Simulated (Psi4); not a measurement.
**USVWN5/def2-SVPD run of SiNH4O (SMILES [O]N[SiH3])**

Aim: the vertical ionisation energy of SiNH4O at USVWN5/def2-SVPD, from 2 runs. 

Program for the calculation: Psi4 1.11.

2 further runs of the same task are left out: 2 set aside as unsound or not needed.

**1. The structure to begin with**

SiNH4O: 7 atoms, total charge 0, spin state doublet. SMILES: `[O]N[SiH3]`. Geometry: relaxed at GFN2-xTB.

Bond lengths: O1–N2 1.283 Å, N2–Si3 1.756 Å, N2–H4 1.022 Å, Si3–H5 1.462 Å, Si3–H6 1.460 Å, Si3–H7 1.460 Å. Angles: O1–N2–Si3 120.5°, O1–N2–H4 114.4°, Si3–N2–H4 125.1°, N2–Si3–H5 101.4°, N2–Si3–H6 107.6°, N2–Si3–H7 107.6°, H5–Si3–H6 113.9°, H5–Si3–H7 113.9°, H6–Si3–H7 111.5°.

**2. Energy and forces at USVWN5/def2-SVPD**

input.inp

```
memory 1600 mb

molecule mol {
  0 2
  O     -0.60386198    -3.17730992     1.82163929
  N     -0.88102811    -1.66014330    -0.04841478
  Si     0.63311494     1.29329077    -0.05771224
  H     -2.02261167    -2.32838825    -1.45663869
  H     -0.19182610     2.32432534    -2.48395050
  H     -0.28345892     2.70907358     2.12609307
  H      3.34965294     0.83915178     0.09896496
  units bohr
  symmetry c1
}

set {
  basis                def2-SVPD
  reference            uks
  puream               true
  e_convergence        1e-09
  d_convergence        1e-08
  scf_type             pk
  dft_radial_points    99
  dft_spherical_points 590
  maxiter              200
}

E, wfn = gradient('scf', dft_functional={"name": "SVWN5", "x_functionals": {"LDA_X": {}}, "c_functionals": {"LDA_C_VWN": {}}}, return_wfn=True)
print_variables()
```

Launch:

```sh
$ psi4 -n 1 input.inp input.out
```

input.out:

```text
[...]
  Running in c1 symmetry.
[...]
  Nuclear repulsion =  108.348355582710155
[...]
  Multiplicity = 2
[...]
  Nalpha       = 17
  Nbeta        = 16
[...]
    Number of basis functions: 99
[...]
   @UKS iter   1:  -419.28127662108864   -1.11243e-01   5.89074e-03 ADIIS/DIIS
[...]
   @UKS iter  13:  -419.45464704212344   -8.52651e-13   2.42506e-09 DIIS
[...]
   @S^2 Observed:                7.517594723E-01
[...]
    Orbital Energies [Eh]
    ---------------------
    Alpha Occupied:
       1A    -65.134187     2A    -18.638124     3A    -13.955620
       4A     -5.052356     5A     -3.498389     6A     -3.495544
       7A     -3.495003     8A     -1.004210     9A     -0.690925
      10A     -0.542430    11A     -0.455015    12A     -0.410274
      13A     -0.409638    14A     -0.335800    15A     -0.326739
      16A     -0.230819    17A     -0.186112
    Alpha Virtual:
      18A     -0.043715    19A     -0.001652    20A      0.005507
      21A      0.012123    22A      0.027089    23A      0.047185
      24A      0.092036    25A      0.095286    26A      0.095759
[...]
  @UKS Final Energy:  -419.45464704212344
   => Energetics <=
    Nuclear Repulsion Energy =            108.3483555827101554
    One-Electron Energy =                -795.9851184181879944
    Two-Electron Energy =                 303.7876916144709298
    DFT Exchange-Correlation Energy =     -35.6055758211165312
    Empirical Dispersion Energy =           0.0000000000000000
    VV10 Nonlocal Energy =                  0.0000000000000000
    Total Energy =                       -419.4546470421234403
[...]
 Multipole Moments:
 ------------------------------------------------------------------------------------
     Multipole            Electronic (a.u.)      Nuclear  (a.u.)        Total (a.u.)
 ------------------------------------------------------------------------------------
 L = 1.  Multiply by 2.5417464519 to convert [e a0] to [Debye]
 Dipole X            :         -0.6222090            0.5399628           -0.0822462
 Dipole Y            :         -2.1040872            2.8726710            0.7685838
 Dipole Z            :          0.8109226           -1.6558487           -0.8449261
 Magnitude           :                                                    1.1451575
[...]
  -Total Gradient:
     Atom            X                  Y                   Z
    ------   -----------------  -----------------  -----------------
       1       -0.000899907170    -0.005993666076     0.003806846684
       2       -0.001366270948     0.016166518805    -0.017021881088
       3        0.003211971037     0.005625738678     0.000318122227
       4        0.007719652766     0.001969229590     0.011864287343
       5        0.002239082131    -0.008962669688     0.012259515434
       6        0.003984507641    -0.009253818739    -0.010862012693
       7       -0.014881852849     0.000457801930    -0.000360660312
[...]
```

Run time: 23 s. Hardware: 1 thread of Intel Xeon Platinum 8488C (Sapphire Rapids), shared host; peak memory 0.67 GiB.

**3. The singlet cation, same level**

run.py

```python
import psi4

psi4.set_memory('1600 MB')
psi4.set_num_threads(1)
psi4.core.set_output_file('output.dat', False)

molecule = psi4.geometry("""
1 1
O     -0.319550    -1.681360     0.963970
N     -0.466220    -0.878510    -0.025620
Si     0.335030     0.684380    -0.030540
H     -1.070320    -1.232130    -0.770820
H     -0.101510     1.229980    -1.314450
H     -0.150000     1.433580     1.125080
H      1.772560     0.444060     0.052370
units angstrom
symmetry c1
""")

options = {'basis': 'def2-SVPD', 'puream': True, 'e_convergence': 1e-09, 'd_convergence': 1e-08, 'scf_type': 'pk', 'dft_radial_points': 99, 'dft_spherical_points': 590}
psi4.set_options(options)

result = psi4.gradient("scf", dft_functional={"name": "SVWN5", "x_functionals": {"LDA_X": {}}, "c_functionals": {"LDA_C_VWN": {}}})
print('gradient / Eh bohr^-1')
print(result.np.round(6))
```

Launch:

```sh
$ python run.py
```

output.dat:

```text
[...]
  Running in c1 symmetry.
[...]
  Nuclear repulsion =  108.348355561687896
[...]
  Multiplicity = 1
[...]
  Nalpha       = 16
  Nbeta        = 16
[...]
    Number of basis functions: 99
[...]
   @RKS iter   1:  -419.06869529017894    1.01337e-01   2.97313e-03 DIIS/ADIIS
[...]
   @RKS iter  12:  -419.12283950764481   -4.71800e-12   3.96756e-09 DIIS
[...]
    Orbital Energies [Eh]
    ---------------------
    Doubly Occupied:
       1A    -65.364496     2A    -18.976852     3A    -14.294866
       4A     -5.285273     5A     -3.732940     6A     -3.727407
       7A     -3.726653     8A     -1.314539     9A     -0.984947
      10A     -0.816719    11A     -0.737678    12A     -0.704705
      13A     -0.663283    14A     -0.555812    15A     -0.550320
      16A     -0.517862
[...]
  @RKS Final Energy:  -419.12283950764481
   => Energetics <=
    Nuclear Repulsion Energy =            108.3483555616878959
    One-Electron Energy =                -787.0472731659339161
    Two-Electron Energy =                 294.8138365281560596
    DFT Exchange-Correlation Energy =     -35.2377584315548518
    Empirical Dispersion Energy =           0.0000000000000000
    VV10 Nonlocal Energy =                  0.0000000000000000
    Total Energy =                       -419.1228395076448123
[...]
 Multipole Moments:
 ------------------------------------------------------------------------------------
     Multipole            Electronic (a.u.)      Nuclear  (a.u.)        Total (a.u.)
 ------------------------------------------------------------------------------------
 L = 1.  Multiply by 2.5417464519 to convert [e a0] to [Debye]
 Dipole X            :         -0.7385585            0.5399628           -0.1985957
 Dipole Y            :         -2.4114002            2.8726710            0.4612708
 Dipole Z            :          0.8895159           -1.6558487           -0.7663328
 Magnitude           :                                                    0.9162297
[...]
  -Total Gradient:
     Atom            X                  Y                   Z
    ------   -----------------  -----------------  -----------------
       1        0.014185661368    -0.057623134230     0.077598486662
       2       -0.014768034460     0.084079081785    -0.102892120657
       3       -0.012428957984    -0.040195124727     0.014974313090
       4        0.016501714698     0.011588480896     0.018635082999
       5        0.003960798676    -0.003431203588     0.010204652697
       6        0.008135808423    -0.003279468290    -0.015837381953
       7       -0.015579419284     0.008870782027    -0.002678375058
[...]
```

On the terminal:

```text
gradient / Eh bohr^-1
[[ 0.014186 -0.057623  0.077598]
 [-0.014768  0.084079 -0.102892]
 [-0.012429 -0.040195  0.014974]
 [ 0.016502  0.011588  0.018635]
 [ 0.003961 -0.003431  0.010205]
 [ 0.008136 -0.003279 -0.015837]
 [-0.015579  0.008871 -0.002678]]
```

Wall time 14 s (1 thread of Intel Xeon Platinum 8488C (Sapphire Rapids), shared host); peak memory 0.66 GiB.

**4. What came out**

At USVWN5/def2-SVPD:

| quantity | value |
| --- | --- |
| doublet SiNH4O: total energy | -419.45465 Eh |
| doublet SiNH4O: dipole moment | 2.91 D |
| doublet SiNH4O: HOMO energy (highest over α and β) | -5.06 eV |
| doublet SiNH4O: LUMO energy (lowest over α and β) | -3.85 eV |
| doublet SiNH4O: ⟨S²⟩ | 0.752 |
| doublet SiNH4O: largest force on an atom | 1.209 eV/Å |
| singlet cation: total energy | -419.12284 Eh |
| singlet cation: HOMO energy | -14.09 eV |
| singlet cation: LUMO energy | -12.93 eV |
| singlet cation: HOMO–LUMO gap | 1.17 eV |
| singlet cation: largest force on an atom | 6.875 eV/Å |
| vertical ionisation energy (to the singlet cation) | 9.029 eV |

What this shows: The vertical ionisation energy comes to 9.03 eV (871 kJ/mol). The largest force (doublet SiNH4O) is 1.21 eV/Å: the shape isn't a stationary point for this species at this level. Only the singlet of the ionised species was computed; a triplet could lie lower.
